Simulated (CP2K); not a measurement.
# BNH2Cl (SMILES N[B]Cl): a chain of runs

Aim: a structure relaxation (doublet BNH2Cl, GFN0-xTB), then energy and forces (singlet BNH2Cl−, GFN0-xTB), then a structure relaxation (singlet BNH2Cl−, GFN0-xTB) of BClH2N. 

The calculation is run with CP2K 2026.2.

2 further runs of the same task are left out: 2 set aside as unsound or not needed.

### Step 1. Starting point

The species is BNH2Cl (5 atoms), meant as a doublet with charge 0. SMILES: `N[B]Cl`. Geometry: relaxed at PBE0-D4/def2-TZVP. This is one conformer, not always the lowest. The run starts from this shape.

Bond lengths: N1–B2 1.376 Å, B2–Cl3 1.746 Å, N1–H4 1.005 Å, N1–H5 1.010 Å. Angles: N1–B2–Cl3 124.3°, B2–N1–H4 122.3°, B2–N1–H5 123.4°, H4–N1–H5 114.3°.

### Step 2. A structure relaxation at GFN0-xTB (run 1)

The input, calc.inp:

```
&GLOBAL
    PROJECT calc
    RUN_TYPE GEO_OPT
    PRINT_LEVEL LOW
&END

&FORCE_EVAL
    METHOD QS
    &DFT
        CHARGE 0
        MULTIPLICITY 2
        UKS T
        &QS
            METHOD XTB
            EPS_DEFAULT 1.0E-10
            &XTB
                GFN_TYPE 0
                CHECK_ATOMIC_CHARGES F
            &END
        &END
        &POISSON
            PERIODIC NONE
            POISSON_SOLVER ANALYTIC
        &END
        &SCF
            SCF_GUESS ATOMIC
            EPS_SCF 1.0E-06
            MAX_SCF 150
            ADDED_MOS 8
            &DIAGONALIZATION
                ALGORITHM STANDARD
            &END
            &MIXING
                METHOD DIRECT_P_MIXING
                ALPHA 0.4
            &END
            &SMEAR ON
                METHOD FERMI_DIRAC
                ELECTRONIC_TEMPERATURE [K] 300
            &END
        &END
        # extra output
        &PRINT
            &MOMENTS
                PERIODIC F
                REFERENCE COM
                MAX_MOMENT 1
            &END
            &MULLIKEN OFF
            &END
            &HIRSHFELD OFF
            &END
        &END
    &END
    &SUBSYS
        # box in angstrom
        &CELL
            ABC [angstrom] 14.5 14.5 13.8
            PERIODIC NONE
        &END
        &COORD
            N     -0.334000     0.412100    -0.256700
            B     -0.098400    -0.544600     0.704400
            Cl     1.343200    -1.526200     0.784600
            H     -1.176700     0.959900    -0.273100
            H      0.315800     0.625100    -1.000600
        &END
        &TOPOLOGY
            &CENTER_COORDINATES
            &END
        &END
    &END
&END

# ionic moves
&MOTION
    &GEO_OPT
        OPTIMIZER BFGS
        MAX_ITER 100
        MAX_FORCE 4.5E-04
        RMS_FORCE 3.0E-04
    &END
    # extra output
    &PRINT
        &TRAJECTORY
            &EACH
                GEO_OPT 1
            &END
        &END
        &FORCES ON
            &EACH
                GEO_OPT 1
            &END
        &END
        &RESTART OFF
        &END
        &RESTART_HISTORY OFF
        &END
    &END
&END
```

The run is started by

```bash
$ OMP_NUM_THREADS=1 cp2k.psmp -i calc.inp -o calc.out
```

The program printed:

```text
CP2K| version string:                                       CP2K version 2026.2
[...]
 GLOBAL| Method name                                                        CP2K
[...]
 GLOBAL| Run type                                                        GEO_OPT
[...]
                             - Atoms:                                          5
[...]
                             - Spherical basis functions:                     21
[...]
 Number of electrons:                                                          9
[...]
 ENERGY| Total FORCE_EVAL ( QS ) energy [hartree]             -9.655223671113159
[...]
 OPT| Step number                                                              0
[...]
 OPT| Total energy [hartree]                                       -9.6552236711
[...]
 OPT| Step number                                                              5
[...]
 OPT| Total energy [hartree]                                       -9.6559722926
[...]
 OPT| Step number                                                              6
[...]
 OPT| Total energy [hartree]                                       -9.6559726168
[...]
 ***                    GEOMETRY OPTIMIZATION COMPLETED                      ***
[...]
  Fermi energy:                                                -0.31657588539112
[...]
 TB_DIPOLE| Moment [Debye]         -2.24523007       1.38434075       0.04658999
 TB_DIPOLE| Derivative [a.u.]       0.00000000       0.00000000       0.00000000
 ENERGY| Total FORCE_EVAL ( QS ) energy [hartree]             -9.655972616777523
[...]
```

Wall time 1.1 s (1 thread of Intel Xeon 6975P-C (Granite Rapids), shared host); peak memory 0.19 GiB.

### Step 3. The singlet anion: energy and forces at GFN0-xTB (run 2)

The input, run.inp:

```
&GLOBAL
  PROJECT run
  RUN_TYPE ENERGY_FORCE
  PRINT_LEVEL MEDIUM
&END

&FORCE_EVAL
  METHOD QS
  &DFT
    CHARGE -1
    &QS
      METHOD XTB
      EPS_DEFAULT 1.0E-10
      &XTB
        GFN_TYPE 0
        CHECK_ATOMIC_CHARGES F
      &END
    &END
    ! cluster boundary conditions
    &POISSON
      PERIODIC NONE
      POISSON_SOLVER ANALYTIC
    &END
    ! self-consistent field
    &SCF
      SCF_GUESS ATOMIC
      EPS_SCF 1.0E-06
      MAX_SCF 150
      ADDED_MOS 2
      &DIAGONALIZATION
        ALGORITHM STANDARD
      &END
      &MIXING
        METHOD DIRECT_P_MIXING
        ALPHA 0.4
      &END
      &SMEAR ON
        METHOD FERMI_DIRAC
        ELECTRONIC_TEMPERATURE [K] 300
      &END
    &END
    ! extra output
    &PRINT
      &MOMENTS
        PERIODIC F
        REFERENCE COM
        MAX_MOMENT 1
      &END
      &MO ON
        ENERGIES T
        OCCUPATION_NUMBERS T
        NDIGITS 6
        &EACH
          QS_SCF 0
        &END
        ADD_LAST NUMERIC
      &END
      &HIRSHFELD OFF
      &END
    &END
  &END
  &SUBSYS
    &CELL
      ABC 14.5 14.5 13.8
      PERIODIC NONE
    &END
    &COORD
      N      6.838000     7.936343     6.757872
      B      7.053962     6.978636     7.734896
      Cl     8.505699     6.026441     7.772731
      H      6.016307     8.491832     6.716706
      H      7.469684     8.158797     6.016393
    &END
    &TOPOLOGY
      &CENTER_COORDINATES
      &END
    &END
  &END
  ! extra output
  &PRINT
    &FORCES ON
    &END
  &END
&END
```

The run is started by

```bash
$ OMP_NUM_THREADS=1 cp2k.psmp run.inp > run.out
```

The program printed:

```text
CP2K| version string:                                       CP2K version 2026.2
[...]
 GLOBAL| Method name                                                        CP2K
[...]
 GLOBAL| Run type                                                   ENERGY_FORCE
[...]
                             - Atoms:                                          5
[...]
                             - Spherical basis functions:                     21
[...]
 Number of electrons:                                                         18
[...]
  Fermi energy:                                                -0.24753320132442
[...]
 TB_DIPOLE| Moment [Debye]          0.46351023       0.13794159      -0.51401898
 TB_DIPOLE| Derivative [a.u.]       0.00000000       0.00000000       0.00000000
[...]
 ENERGY| Total FORCE_EVAL ( QS ) energy [hartree]            -10.985020036679948
 FORCES| Atomic forces [hartree/bohr]
 FORCES|   Atom     x               y               z               |f|
 FORCES|      1  1.28427260E-02  1.70164224E-02 -2.99467707E-02   3.67600778E-02
 FORCES|      2 -6.02408465E-02 -3.68298901E-04  4.58994601E-02   7.57354320E-02
 FORCES|      3  4.67413568E-02 -2.22158887E-02 -8.82951566E-03   5.25000999E-02
 FORCES|      4  1.00253307E-03 -1.72944359E-03  1.30298300E-03   2.38617107E-03
 FORCES|      5 -3.45769438E-04  7.29720874E-03 -8.42615677E-03   1.11520819E-02
 FORCES| Sum     1.28369537E-16  6.41847686E-17  3.64291930E-17
 FORCES| Total atomic force                                       1.48072647E-16
[...]
```

It took 0.95 s on 1 thread of Intel Xeon 6975P-C (Granite Rapids), shared host; peak memory 0.19 GiB.

### Step 4. The singlet anion: a structure relaxation at GFN0-xTB (run 3)

The input, calc.inp:

```
&GLOBAL
  PROJECT_NAME calc
  RUN_TYPE GEO_OPT
  PRINT_LEVEL LOW
&END GLOBAL
&FORCE_EVAL
  METHOD QS
  &DFT
    CHARGE -1
    &QS
      METHOD XTB
      EPS_DEFAULT 1.0E-10
      &XTB
        GFN_TYPE 0
        CHECK_ATOMIC_CHARGES F
      &END XTB
    &END QS
    &POISSON
      PERIODIC NONE
      POISSON_SOLVER ANALYTIC
    &END POISSON
    ! SCF settings
    &SCF
      SCF_GUESS ATOMIC
      EPS_SCF 1.0E-06
      MAX_SCF 150
      ADDED_MOS 2
      &DIAGONALIZATION
        ALGORITHM STANDARD
      &END DIAGONALIZATION
      &MIXING
        METHOD DIRECT_P_MIXING
        ALPHA 0.4
      &END MIXING
      &SMEAR ON
        METHOD FERMI_DIRAC
        ELECTRONIC_TEMPERATURE [K] 300
      &END SMEAR
    &END SCF
    ! extra output
    &PRINT
      &MOMENTS
        PERIODIC F
        REFERENCE COM
        MAX_MOMENT 1
      &END MOMENTS
      &MULLIKEN OFF
      &END MULLIKEN
      &HIRSHFELD OFF
      &END HIRSHFELD
    &END PRINT
  &END DFT
  ! structure
  &SUBSYS
    &CELL
      ABC 14.5 14.5 13.8
      PERIODIC NONE
    &END CELL
    &COORD
      N      6.838000     7.936343     6.757872
      B      7.053962     6.978636     7.734896
      Cl     8.505699     6.026441     7.772731
      H      6.016307     8.491832     6.716706
      H      7.469684     8.158797     6.016393
    &END COORD
    &TOPOLOGY
      &CENTER_COORDINATES
      &END CENTER_COORDINATES
    &END TOPOLOGY
  &END SUBSYS
&END FORCE_EVAL
&MOTION
  &GEO_OPT
    OPTIMIZER BFGS
    MAX_ITER 100
    MAX_FORCE 4.5E-04
    RMS_FORCE 3.0E-04
  &END GEO_OPT
  &PRINT
    &TRAJECTORY
      &EACH
        GEO_OPT 1
      &END EACH
    &END TRAJECTORY
    &FORCES ON
      &EACH
        GEO_OPT 1
      &END EACH
    &END FORCES
    &RESTART OFF
    &END RESTART
    &RESTART_HISTORY OFF
    &END RESTART_HISTORY
  &END PRINT
&END MOTION
```

The run is started by

```bash
$ OMP_NUM_THREADS=1 cp2k.psmp -i calc.inp > calc.out 2>&1
```

The program printed:

```text
CP2K| version string:                                       CP2K version 2026.2
 CP2K| Input file name                                                  calc.inp

[... 434 lines left out ...]
  Electronic entropic energy:                                  -0.00000000000000
[... 456 lines left out ...]
  Electronic entropic energy:                                  -0.00000000000000
[... 456 lines left out ...]
  Electronic entropic energy:                                  -0.00000000000000
[... 461 lines left out ...]
  Dispersion energy:                                           -0.00042187877262
[... 454 lines left out ...]
  Dispersion energy:                                           -0.00042194661043
[... 444 lines left out ...]
 write_final_structure: Done!
[... 27 lines left out ...]
 -------------------------------------------------------------------------------
```

Wall time 2 s (1 thread of Intel Xeon 6975P-C (Granite Rapids), shared host); peak memory 0.18 GiB.

No converged result was reached.

### Step 5. Results

```
                                      quantity                                   value
            singlet anion, run 2: total energy                            -10.98502 Eh
             singlet anion, run 2: HOMO energy                                -8.35 eV
             singlet anion, run 2: LUMO energy                                -5.84 eV
           singlet anion, run 2: HOMO–LUMO gap                                 2.51 eV
       singlet anion, run 2: dispersion energy                            -2.65 kJ/mol
singlet anion, run 2: largest force on an atom                              3.894 eV/Å
                               run 1, GFN0-xTB  no result (the spin typed was ignored)
                          singlet anion, run 3               no result (not converged)
```

1 of the 3 runs did not end normally. 1 of the 3 runs ended normally but are set aside, since settings or state are in doubt.
